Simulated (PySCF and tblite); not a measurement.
Values are calculated unless marked as measured or tabulated.
C4H9NO, numbered as in [CH3:1][CH:2]([CH3:3])[C:4]([NH2:5])=[O:6].

Conformers came from 90 starts (ETKDG and KDG, MMFF94s, GFN2-xTB); geometries are PBE0-D3(BJ)/def2-SVP. Free energies are B3LYP-D3(BJ)/def2-TZVP (IEF-PCM, chloroform) single points with GFN2-xTB rigid-rotor and vibrational terms (modes under about 100 cm⁻¹ blended into free rotors). Symmetry numbers and mirror images are counted. Conformers within 3 kcal/mol (GFN2-xTB free energy) were kept, 8 at most. Couplings: B3LYP/pcSseg-1 with pcJ-1 on H (gas phase; spin-dipole term only for pairs with B, N, F, Si or P). Couplings are for ¹H. Programs: PySCF with density fitting and tblite.

Torsions listed: C1–C2–C4–O6, O6–C4–N5–H5. Of a mirror pair one member is shown.

```json
{"conformer": "1", "shape": "44°, -179°", "weight %": "81.5"}
{"conformer": "2", "shape": "-99°, -177°", "weight %": "18.5"}
```

Q: Give the couplings in each conformer and the averages at 298.15 K (pairs that fast motion interchanges averaged).

A: 
| coupling | pairs | 1 | 2 | average (Hz) |
| --- | --- | --- | --- | --- |
| ²J(H1,H1) | 6 | -13.9 | -14.1 | -13.9 |
| ³J(H1,H2) | 6 | 7.4 | 8.0 | 7.5 |
| ⁴J(H2,H5) | 2 | 0.5 | 0.8 | 0.6 |
| ²J(H5,H5) | 1 | 7.5 | 6.9 | 7.4 |

Only couplings over up to 4 bonds are listed; longer-range ones, if any, are left out.

Rotation about the C–N or B–N bond may be slow on the NMR time scale, and the averages treat it as fast.

Cost: the run behind this (15 atoms in its input) took 77 s of wall time on one thread of Arm Neoverse V2. The host was shared, so the time is rough.
